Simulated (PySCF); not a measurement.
An unknown is described by computed data only.

Formula: C4H7N.

* Triplet: lowest triplet excitation (Tamm–Dancoff): 5.35 eV [TDA PBE0/def2-SVPD]
* 13C NMR: chemical shifts (computed TMS as zero) by class: 87.0 (1 C), 78.3 (1 C), 42.8 (1 C), 37.3 (1 C) ppm [GIAO PBE0/pcSseg-1]
* NMR, other nuclei: isotropic shieldings of nuclei other than C and H, by class: 222 (1 N) ppm [GIAO PBE0/pcSseg-1]
* Polarisability: 55.5 au [PBE0/def2-SVPD]
* Rotational structure: rotational constants A, B, C: 10.852, 3.325, 2.800 GHz [GFN2-xTB]
* Dipole: 0.57 D [PBE0/def2-SVPD]
* 1H NMR: chemical shifts (computed TMS as zero) by class: 3.50 (2 H), 2.63 (3 H), 1.67 (1 H), -0.05 (1 H) ppm [GIAO PBE0/pcSseg-1]
* UV, first state: lowest singlet excitation: 6.06 eV (205 nm, f = 0.022) [TDDFT PBE0/def2-SVPD]

The electronic properties come from PySCF, for the isolated species, density fitting. Levels stand in brackets. Isolated species at its GFN2-xTB geometry (one conformer only). NMR values are class means; diastereotopic atoms form classes of their own.

Problem. What is the compound? Reason from the data.

Solution. Numbering: `[CH:1]#[C:2][CH2:3][NH:4][CH3:5]`. Its formula, C4H7N, gives 2 degrees of unsaturation: 0 rings and 2 π bonds in the structure found. 4 carbons fall into 4 classes; from least to most shielded: alkyne carbon [C2] (87.0 ppm), terminal alkyne carbon [C1] (78.3 ppm), sp3 carbon bound to nitrogen [C3] (42.8 ppm), N-methyl carbon [C5] (37.3 ppm). Hydrogen classes from least to most shielded: 2 H on an sp3 carbon bound to nitrogen, C3 (3.50 ppm, a mean of values up to 0.7 ppm apart in this geometry), 3 H on an N-methyl carbon, C5 (2.63 ppm, a mean of values up to 1.0 ppm apart in this geometry), 1 H on a terminal alkyne carbon, C1 (1.67 ppm), 1 H on a secondary amine nitrogen, N4 (-0.05 ppm). The other shieldings belong to: 222 ppm, secondary amine nitrogen [N4]. The optimised geometry has point group C1 and is an asymmetric top. Structure: N-methylpropargylamine (`C#CCNC`). Computed isomers that give other values at the same levels: `C1=NCCC1` (13C chemical shifts (computed TMS as zero) by class: 168.7 (1 C), 66.3 (1 C), 40.1 (1 C), 21.3 (1 C) ppm); `C=C1C[C@@H]1N` (13C chemical shifts (computed TMS as zero) by class: 145.5 (1 C), 110.6 (1 C), 31.1 (1 C), 16.3 (1 C) ppm); `C#CCCN` (13C chemical shifts (computed TMS as zero) by class: 85.8 (1 C), 75.4 (1 C), 49.2 (1 C), 30.0 (1 C) ppm). The assignments are read from this structure; whether some other isomer fits the data as well wasn't checked.

Shape of the structure used: `[CH:1]#[C:2][CH2:3][NH:4][CH3:5]`: C2–C3–N4–C5 65°.

Wall time of the runs with 12 atoms in the input: PBE0/pcSseg-1 NMR shielding (4 runs), 6.8 to 11 s each; TDDFT PBE0/def2-SVPD, 15 s. They ran on one thread of Arm Neoverse V2 (where recorded). This isn't a like-for-like benchmark. Some hosts were shared with other jobs.
